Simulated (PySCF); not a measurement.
Diamond-structure Ge: correlation energy from several methods in one and the same small orbital space (PySCF; 2 atoms at the zone centre, 8 electrons in 17 orbitals, empty ones MP2 natural orbitals of a TZ basis, lattice constant set to 5.9409 Å). Its volume lies 16 % above that of the crystal's usual cell. It tests the methods against each other and lies far from the crystal's limit.

Full CI gives -2.3229 eV per atom.

Task: What share of it do MP2, CCSD, CCSD(T), CCSDT, CCSDT(Q), CCSDTQ recover?

Result: MP2 61.0 %; CCSD 98.2 %; CCSD(T) 98.5 %; CCSDT 98.7 %; CCSDT(Q) 99.2 %; CCSDTQ 100.0 %.

| method | E_corr (eV per atom) | share of full CI (%) | error (meV) |
|---|---|---|---|
| MP2 | -1.4173 | 61.0 | 906 |
| CCSD | -2.2820 | 98.2 | 41 |
| CCSD(T) | -2.2880 | 98.5 | 35 |
| CCSDT | -2.2920 | 98.7 | 31 |
| CCSDT(Q) | -2.3047 | 99.2 | 18 |
| CCSDTQ | -2.3221 | 100.0 | 1 |
| full CI | -2.3229 | 100.0 | 0 |

The Hartree–Fock determinant has a weight of 0.76 in the full CI state.

MP2, (T) and (Q) use filled levels shifted down by the Madelung term, which in so small a cell is larger than the whole gap (11.1 against 10.6 eV), so these rows hang on it.
